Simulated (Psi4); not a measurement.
# CCSD/aug-cc-pVDZ run of CF4 (tetrafluoromethane)

Aim: the energy change on altering one bond length of CF4 (tetrafluoromethane) at CCSD/aug-cc-pVDZ, from 2 runs. 

The results are computed with Psi4 1.11.

1 further run of the same task is left out (set aside as unsound or not needed).

## (1) The structure to begin with

CF4: 5 atoms, total charge 0, spin state singlet. As SMILES, `FC(F)(F)F`. The shape is that of a PBE0-D4/def2-TZVP optimisation.

Bond lengths: F1–C2 1.318 Å, C2–F3 1.318 Å, C2–F4 1.318 Å, C2–F5 1.318 Å. Angles: F1–C2–F3 109.5°, F1–C2–F4 109.5°, F1–C2–F5 109.5°, F3–C2–F4 109.5°, F3–C2–F5 109.5°, F4–C2–F5 109.5°.

## (2) The energy at CCSD/aug-cc-pVDZ

The input, cf4.json:

```json
{
  "schema_name": "qcschema_input",
  "schema_version": 1,
  "molecule": {
    "schema_name": "qcschema_molecule",
    "schema_version": 2,
    "symbols": ["F", "C", "F", "F", "F"],
    "geometry": [-1.60645618, 0.04781007, 1.869884, 0.01889726, -0.02777897, -0.01568473, 2.18735799, -0.94731971, 0.79387394, -0.87683292, -1.48532473, -1.82585338, 0.37152016, 2.27334053, -0.90083244],
    "molecular_charge": 0,
    "molecular_multiplicity": 1,
    "fix_symmetry": "c1",
    "fix_com": true,
    "fix_orientation": true
  },
  "driver": "energy",
  "model": {
    "method": "ccsd",
    "basis": "aug-cc-pVDZ"
  },
  "keywords": {
    "reference": "rhf",
    "puream": true,
    "e_convergence": 1e-09,
    "d_convergence": 1e-08,
    "scf_type": "pk",
    "num_frozen_docc": 5
  }
}
```

Started as:

```console
$ psi4 --qcschema cf4.json -n 1 --memory 1600MB
```

stdout:

```text
Psi4 1.11 release

   => Loading Basis Set <=

    Name: AUG-CC-PVDZ
    Role: ORBITAL
    Keyword: BASIS

         ---------------------------------------------------------
                                   SCF
                              RHF Reference
                        1 Threads,   1525 MiB Core
         ---------------------------------------------------------

  ==> Geometry <==

    Molecular point group: c1
    Full point group: C1

    Geometry (in Bohr), charge = 0, multiplicity = 1:

       Center              X                  Y                   Z               Mass
    ------------   -----------------  -----------------  -----------------  -----------------
         F           -1.606456180000     0.047810070000     1.869884000000    18.998403162730
         C            0.018897260000    -0.027778970000    -0.015684730000    12.000000000000
         F            2.187357990000    -0.947319710000     0.793873940000    18.998403162730
         F           -0.876832920000    -1.485324730000    -1.825853380000    18.998403162730
         F            0.371520160000     2.273340530000    -0.900832440000    18.998403162730

  Running in c1 symmetry.

  Rotational constants: A =      0.19155  B =      0.19149  C =      0.19148 [cm^-1]
  Rotational constants: A =   5742.61527  B =   5740.65090  C =   5740.50460 [MHz]
  Nuclear repulsion =  206.220055342122350

  Charge       = 0
  Multiplicity = 1
  Electrons    = 42
  Nalpha       = 21
  Nbeta        = 21

  ==> Algorithm <==

  SCF Algorithm Type is PK.
  DIIS enabled.
  MOM disabled.
  Fractional occupation disabled.
  Guess Type is SAD.
  Energy threshold   = 1.00e-09
  Density threshold  = 1.00e-08
  Integral threshold = 1.00e-12

  ==> Primary Basis <==

  Basis Set: AUG-CC-PVDZ
    Blend: AUG-CC-PVDZ
    Number of shells: 45
    Number of basis functions: 115
    Number of Cartesian functions: 125
    Spherical Harmonics?: true
    Max angular momentum: 2

  ==> Integral Setup <==

  Using in-core PK algorithm.
   Calculation information:
      Number of atoms:                   5
      Number of AO shells:              45
      Number of primitives:            125
      Number of atomic orbitals:       125
      Number of basis functions:       115

      Integral cutoff                 1.00e-12
      Number of threads:                 1

  Performing in-core PK
  Using 44495570 doubles for integral storage.
  We computed 534845 shell quartets total.
  Whereas there are 536130 unique shell quartets.

  ==> DiskJK: Disk-Based J/K Matrices <==

    J tasked:                  Yes
    K tasked:                  Yes
    wK tasked:                  No
    Memory [MiB]:             1144
    Schwarz Cutoff:          1E-12

  Minimum eigenvalue in the overlap matrix is 1.5913502503E-03.
  Reciprocal condition number of the overlap matrix is 2.1778919403E-04.
    Using symmetric orthogonalization.

  ==> Pre-Iterations <==

  SCF Guess: Superposition of Atomic Densities via on-the-fly atomic UHF (no occupation information).

   -------------------------
    Irrep   Nso     Nmo
   -------------------------
     A        115     115
   -------------------------
    Total     115     115
   -------------------------

  ==> Iterations <==

                        Total Energy        Delta E     RMS |[F,P]|

   @RHF iter SAD:  -435.18752206054495   -4.35188e+02   0.00000e+00
   @RHF iter   1:  -435.55892541384259   -3.71403e-01   5.24383e-03 DIIS/ADIIS
   @RHF iter   2:  -435.65216636916614   -9.32410e-02   3.21895e-03 DIIS/ADIIS
   @RHF iter   3:  -435.69361697986051   -4.14506e-02   3.19045e-04 DIIS/ADIIS
   @RHF iter   4:  -435.69465482598366   -1.03785e-03   8.30853e-05 DIIS
   @RHF iter   5:  -435.69472095636638   -6.61304e-05   1.90754e-05 DIIS
   @RHF iter   6:  -435.69472518781782   -4.23145e-06   1.53911e-06 DIIS
   @RHF iter   7:  -435.69472521202255   -2.42047e-08   1.92461e-07 DIIS
   @RHF iter   8:  -435.69472521237839   -3.55840e-10   2.66725e-08 DIIS
   @RHF iter   9:  -435.69472521238288   -4.49063e-12   4.85763e-09 DIIS
  Energy and wave function converged.

  ==> Post-Iterations <==

    Orbital Energies [Eh]
    ---------------------

    Doubly Occupied:

       1A    -26.389576     2A    -26.389568     3A    -26.389552
       4A    -26.389516     5A    -11.622999     6A     -1.814761
       7A     -1.687870     8A     -1.687850     9A     -1.687825
      10A     -1.017890    11A     -0.894984    12A     -0.894976
      13A     -0.894969    14A     -0.766970    15A     -0.766964
      16A     -0.713569    17A     -0.713559    18A     -0.713548
      19A     -0.685340    20A     -0.685330    21A     -0.685325

    Virtual:

      22A      0.079537    23A      0.090150    24A      0.090151
      25A      0.090151    26A      0.234594    27A      0.234595
      28A      0.234598    29A      0.241870    30A      0.241871
      31A      0.313761    32A      0.339016    33A      0.339017
      34A      0.339020    35A      0.343895    36A      0.343897
      37A      0.343898    38A      0.373980    39A      0.410310
      40A      0.410336    41A      0.410366    42A      0.498147
      43A      0.498151    44A      0.498153    45A      0.512637
      46A      0.652525    47A      0.652550    48A      0.652556
      49A      0.736170    50A      0.736182    51A      0.935556
      52A      0.935560    53A      0.935566    54A      1.065021
      55A      1.192552    56A      1.192561    57A      1.414418
      58A      1.414428    59A      1.414441    60A      1.471023
      61A      1.471046    62A      1.471058    63A      1.506002
      64A      1.506024    65A      1.565422    66A      1.565428
      67A      1.565432    68A      1.574038    69A      1.574051
      70A      1.574060    71A      1.702837    72A      1.702846
      73A      1.702858    74A      1.812562    75A      1.897299
      76A      1.897303    77A      1.897316    78A      1.906716
      79A      1.906733    80A      2.073375    81A      2.073405
      82A      2.073436    83A      2.422931    84A      2.423736
      85A      2.423800    86A      2.423822    87A      2.656032
      88A      2.656068    89A      2.656089    90A      2.663470
      91A      2.663487    92A      3.451503    93A      3.451506
      94A      3.451520    95A      3.733104    96A      4.852315
      97A      4.852321    98A      4.852556    99A      4.866191
     100A      4.866196   101A      4.866207   102A      4.929573
     103A      4.929580   104A      4.929592   105A      4.948207
     106A      4.948212   107A      4.949312   108A      4.949324
     109A      4.949330   110A      5.139313   111A      5.139326
     112A      5.139328   113A      5.249671   114A      5.249677
     115A      5.249686

    Final Occupation by Irrep:
              A
    DOCC [    21 ]
    NA   [    21 ]
    NB   [    21 ]

  @RHF Final Energy:  -435.69472521238288

   => Energetics <=

    Nuclear Repulsion Energy =            206.2200553421223503
    One-Electron Energy =               -1016.8436803469210190
    Two-Electron Energy =                 374.9288997924157911
    Total Energy =                       -435.6947252123828775

Computation Completed

Properties will be evaluated at   0.000000,   0.000000,   0.000000 [a0]

Properties computed using the SCF density matrix

 Multipole Moments:

 ------------------------------------------------------------------------------------
     Multipole            Electronic (a.u.)      Nuclear  (a.u.)        Total (a.u.)
 ------------------------------------------------------------------------------------

 L = 1.  Multiply by 2.5417464519 to convert [e a0] to [Debye]
 Dipole X            :         -0.7936917            0.7936850           -0.0000067
 Dipole Y            :          1.1702916           -1.1701184            0.0001733
 Dipole Z            :          0.6605709           -0.6604593            0.0001116
 Magnitude           :                                                    0.0002062

 ------------------------------------------------------------------------------------

	total time  =          4 seconds =       0.07 minutes
 MINTS: Wrapper to libmints.

   Calculation information:
      Number of threads:                 1
      Number of atoms:                   5
      Number of AO shells:              45
      Number of SO shells:              45
      Number of primitives:            125
      Number of atomic orbitals:       125
      Number of basis functions:       115

      Number of irreps:                  1
      Integral cutoff                 1.00e-12
      Number of functions per irrep: [ 115 ]

 OEINTS: Overlap, kinetic, potential, dipole, and quadrupole integrals
         stored in file 35.

      Computing two-electron integrals...done
      Computed 22063278 non-zero two-electron integrals.
        Stored in file 33.

	Wfn Parameters:
	--------------------
	Wavefunction         = CCSD
	Number of irreps     = 1
	Number of MOs        = 115
	Number of active MOs = 110
	AO-Basis             = NONE
	Semicanonical        = false
	Reference            = RHF
	Print Level          = 1

	IRREP	# MOs	# FZDC	# DOCC	# SOCC	# VIRT	# FZVR
	-----	-----	------	------	------	------	------
	 A	   115	    5	    16	    0	    94	    0
	Transforming integrals...
	IWL integrals will be deleted.
	(OO|OO)...
	Presorting SO-basis two-electron integrals.
	Sorting File: SO Ints (nn|nn) nbuckets = 1
	Constructing frozen core operators
	Starting first half-transformation.
	Sorting half-transformed integrals.
	First half integral transformation complete.
	Starting second half-transformation.
	Two-electron integral transformation complete.
	(OO|OV)...
	Starting second half-transformation.
	Two-electron integral transformation complete.
	(OO|VV)...
	Starting second half-transformation.
	Two-electron integral transformation complete.
	(OV|OO)...
	Starting first half-transformation.
	Sorting half-transformed integrals.
	First half integral transformation complete.
	Starting second half-transformation.
	Two-electron integral transformation complete.
	(OV|OV)...
	Starting second half-transformation.
	Two-electron integral transformation complete.
	(OV|VV)...
	Starting second half-transformation.
	Two-electron integral transformation complete.
	(VV|OO)...
	Starting first half-transformation.
	Sorting half-transformed integrals.
	First half integral transformation complete.
	Starting second half-transformation.
	Two-electron integral transformation complete.
	(VV|OV)...
	Starting second half-transformation.
	Two-electron integral transformation complete.
	(VV|VV)...
	Starting second half-transformation.
	Two-electron integral transformation complete.
	Frozen core energy     =   -423.23382409548026

	Size of irrep 0 of <ab|cd> integrals:     78.075 (MW) /    624.599 (MB)
	Total:                                    78.075 (MW) /    624.599 (MB)

	Size of irrep 0 of <ia|bc> integrals:     13.289 (MW) /    106.315 (MB)
	Total:                                    13.289 (MW) /    106.315 (MB)

	Size of irrep 0 of tijab amplitudes:       2.262 (MW) /     18.096 (MB)
	Total:                                     2.262 (MW) /     18.096 (MB)

	Nuclear Rep. energy          =    206.22005534212235
	SCF energy                   =   -435.69472521238288
	One-electron energy          =   -404.73845399149212
	Two-electron energy          =    186.05749753246724
	Reference energy             =   -435.69472521238276

	total time  =          8 seconds =       0.13 minutes
            **************************
            *                        *
            *        CCENERGY        *
            *                        *
            **************************

    Nuclear Rep. energy (wfn)     =  206.220055342122350
    SCF energy          (wfn)     = -435.694725212382878
    Reference energy    (file100) = -435.694725212382764

    Input parameters:
    -----------------
    Wave function   =     CCSD
    Reference wfn   =     RHF
    Brueckner       =     No
    Memory (Mbytes) =     1600.0
    Maxiter         =     50
    R_Convergence   =     1.0e-07
    E_Convergence   =     1.0e-09
    Restart         =     Yes
    DIIS            =     Yes
    AO Basis        =     NONE
    ABCD            =     NEW
    Cache Level     =     2
    Cache Type      =     LOW
    Print Level     =     1
    Num. of threads =     1
    # Amps to Print =     10
    Print MP2 Amps? =     No
    Analyze T2 Amps =     No
    Print Pair Ener =     No
    Local CC        =     No
    SCS-MP2         =     False
    SCSN-MP2        =     False
    SCS-CCSD        =     False

MP2 correlation energy -0.9375683893361066
                Solving CC Amplitude Equations
                ------------------------------
  Iter             Energy              RMS        T1Diag      D1Diag    New D1Diag    D2Diag
  ----     ---------------------    ---------   ----------  ----------  ----------   --------
     0        -0.937568389336107    0.000e+00    0.000000    0.000000    0.000000    0.117798
     1        -0.922826927712635    7.721e-02    0.011508    0.029729    0.029729    0.119379
     2        -0.941462998625937    2.452e-02    0.011007    0.028224    0.028224    0.125363
     3        -0.945914965707591    9.779e-03    0.012749    0.033341    0.033341    0.128087
     4        -0.945628500625224    1.705e-03    0.012973    0.034034    0.034034    0.128233
     5        -0.945593265218023    6.947e-04    0.013050    0.034380    0.034380    0.128232
     6        -0.945615325615598    1.858e-04    0.013074    0.034483    0.034483    0.128224
     7        -0.945609909633510    5.943e-05    0.013078    0.034503    0.034503    0.128215
     8        -0.945608072972595    1.590e-05    0.013078    0.034507    0.034507    0.128214
     9        -0.945608725272931    4.404e-06    0.013078    0.034508    0.034508    0.128215
    10        -0.945608477193119    1.486e-06    0.013078    0.034508    0.034508    0.128215
    11        -0.945608476962311    3.486e-07    0.013078    0.034508    0.034508    0.128215
    12        -0.945608468341038    8.944e-08    0.013078    0.034508    0.034508    0.128215

    Iterations converged.

    Largest TIA Amplitudes:
              5  19         0.0200203625
              7  17         0.0200156459
              6  18         0.0200130175
             10  12        -0.0161781237
             12  17        -0.0149631975
             10  19        -0.0149443588
             11  18        -0.0149295014
             12  10        -0.0133087046
             11  11        -0.0129601378
              8  28        -0.0126867020

    Largest TIjAb Amplitudes:
      7   7  17  17        -0.0189272064
      4   4  23  23        -0.0186309895
      5   5  19  19        -0.0181027320
      6   6  18  18        -0.0175724068
      4   5  23  19        -0.0143552639
      5   4  19  23        -0.0143552639
      4   7  23  17        -0.0143489825
      7   4  17  23        -0.0143489825
      4   6  23  18        -0.0143488174
      6   4  18  23        -0.0143488174

    SCF energy       (wfn)                    = -435.694725212382878
    Reference energy (file100)                = -435.694725212382764

    Opposite-spin MP2 correlation energy      =   -0.675663114714197
    Same-spin MP2 correlation energy          =   -0.261905274621910
    Singles MP2 correlation energy            =   -0.000000000000000
    MP2 correlation energy                    =   -0.937568389336107
      * MP2 total energy                      = -436.632293601718857

    Opposite-spin CCSD correlation energy     =   -0.711043724951071
    Same-spin CCSD correlation energy         =   -0.234564743389967
    Singles CCSD correlation energy           =    0.000000000000000
    CCSD correlation energy                   =   -0.945608468341038
      * CCSD total energy                     = -436.640333680723813

    Psi4 run time: 0:00:43.40
```

The result, in JSON:

```text
{
 "driver": "energy",
 "model": {
  "method": "ccsd",
  "basis": "aug-cc-pVDZ"
 },
 "success": true,
 "return_result": -436.6403336807238,
 "properties": {
  "calcinfo_nbasis": 115,
  "calcinfo_nmo": 115,
  "calcinfo_nalpha": 21,
  "calcinfo_nbeta": 21,
  "calcinfo_natom": 5,
  "nuclear_repulsion_energy": 206.22005534212235,
  "return_energy": -436.6403336807238,
  "scf_one_electron_energy": -1016.843680346921,
  "scf_two_electron_energy": 374.9288997924158,
  "scf_dipole_moment": [-6.731716181263003e-06, 0.0001732506644196441, 0.00011164728574719618],
  "scf_total_energy": -435.6947252123829,
  "scf_iterations": 9,
  "mp2_same_spin_correlation_energy": -0.2619052746219098,
  "mp2_opposite_spin_correlation_energy": -0.6756631147141968,
  "mp2_singles_energy": -6.2677221540569074e-27,
  "mp2_doubles_energy": -0.9375683893361066,
  "mp2_correlation_energy": -0.9375683893361066,
  "mp2_total_energy": -436.63229360171886,
  "ccsd_same_spin_correlation_energy": -0.2345647433899669,
  "ccsd_opposite_spin_correlation_energy": -0.7110437249510714,
  "ccsd_singles_energy": 0.0,
  "ccsd_doubles_energy": -0.9456084683410383,
  "ccsd_correlation_energy": -0.9456084683410382,
  "ccsd_total_energy": -436.6403336807238,
  "ccsd_iterations": 12
 }
}
```

Wall time 44 s (1 thread of Intel Xeon 6975P-C (Granite Rapids), shared host); peak memory 1.4 GiB.

(Part 1 of 2 ends here.)
